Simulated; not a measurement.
Input file:

```yaml
crystal:
  periodic: [false, false, false]
  atoms:
    - {symbol: Si, position_ang: [0.000000, -0.094440, 0.592147]}
    - {symbol: O, position_ang: [0.000000, 0.091474, -1.126196]}
    - {symbol: H, position_ang: [0.000000, 1.179495, 1.376770]}
basis:
  gaussian: {orbitals: cc-pVDZ, fitting: {mean_field: def2-universal-jkfit}}
magnetization: {spin_polarized: false, initial_magnetization: 1}
correlation: {method: fic_mrcisd_q, electrons: outside_noble_gas, active_space: {window: {electrons: 1, orbitals: 5}, states: [{multiplicity: 2, weights: [0.5, 0.5]}]}}
```

```sh
$ dft run in.yaml --threads 1 --pin off --events-out ev --progress --plain --max-ram 2393MiB
```

Output:

```
223 factors; integrals over basis functions are off by at most 3.6e-1 eV
mean field evaluation 1: about -9906.6647 eV, gradient 4.6e1 eV
mean field evaluation 2: about -9893.0467 eV, gradient 8.7e1 eV
mean field evaluation 4: about -9912.4342 eV, gradient 1.1e0 eV
mean field evaluation 8: about -9912.4568 eV, gradient 1.5e-1 eV
mean field evaluation 16: about -9913.0822 eV, gradient 1.1e-1 eV
mean field evaluation 32: about -9912.4672 eV, gradient 3.8e-1 eV
mean field evaluation 64: about -9913.0818 eV, gradient 2.7e-1 eV
mean field evaluation 96: about -9913.0776 eV, gradient 2.6e-1 eV
mean field evaluation 128: about -9912.4576 eV, gradient 1.3e-1 eV
mean field evaluation 160: about -9912.4571 eV, gradient 1.4e-1 eV
mean field -9913.08262245 eV, -364.2990670464 hartree, gradient 9.3e-7 eV, S^2 0.750000; 13 other end points of the search recorded, 0 dependent functions left out
reference -9913.08262245 eV, -364.2990670464 hartree; 12, 11 occupied and 25, 26 virtual orbitals, 223 factors
state -9912.37319057 eV, -364.2729959054 hartree
state -9909.63326244 eV, -364.1723054041 hartree
...
state -9912.37319057 eV, -364.2729959054 hartree; corrected -9921.05453859 eV, -364.5920295610 hartree
...
contracted CI cycle   4: correlation -7.83525188 eV, -0.2879401957 hartree, residual 1.01e0 eV
contracted CI cycle   5: correlation -7.85817492 eV, -0.2887826020 hartree, residual 4.54e-1 eV
contracted CI cycle   6: correlation -7.86298712 eV, -0.2889594471 hartree, residual 1.85e-1 eV
contracted CI cycle   7: correlation -7.86388069 eV, -0.2889922850 hartree, residual 1.01e-1 eV
contracted CI cycle   8: correlation -7.86412349 eV, -0.2890012078 hartree, residual 4.56e-2 eV
contracted CI cycle   9: correlation -7.86416878 eV, -0.2890028720 hartree, residual 1.81e-2 eV
contracted CI cycle  10: correlation -7.86417501 eV, -0.2890031012 hartree, residual 7.53e-3 eV
contracted CI cycle  11: correlation -7.86417624 eV, -0.2890031462 hartree, residual 3.13e-3 eV
contracted CI cycle  12: correlation -7.86417645 eV, -0.2890031540 hartree, residual 1.29e-3 eV
contracted CI cycle  13: correlation -7.86417649 eV, -0.2890031553 hartree, residual 5.43e-4 eV
state -9909.63326244 eV, -364.1723054041 hartree; corrected -9918.69359212 eV, -364.5052663785 hartree
WARN: 3 active orbitals are nearly empty or full. The corrections depend on them more than the energy does, and are more stable in an active space without them
Total energy: -9919.87406536 eV, -364.5486479697 hartree
```

Natural occupations, averaged over the states: 0.5000 0.5000 0.0000 0.0000 0.0000.

The total printed last is the weighted mean of the 2 states, 1.180 eV above the lowest of them, and is no single state's energy. Before any correction even the lowest state lies above the reference determinant, by 0.71 eV, so the averaged orbitals or the space serve it badly.

Ran on 1 thread of AMD EPYC 9R45, shared host: 1.4 s wall, 0.18 GiB peak host memory.
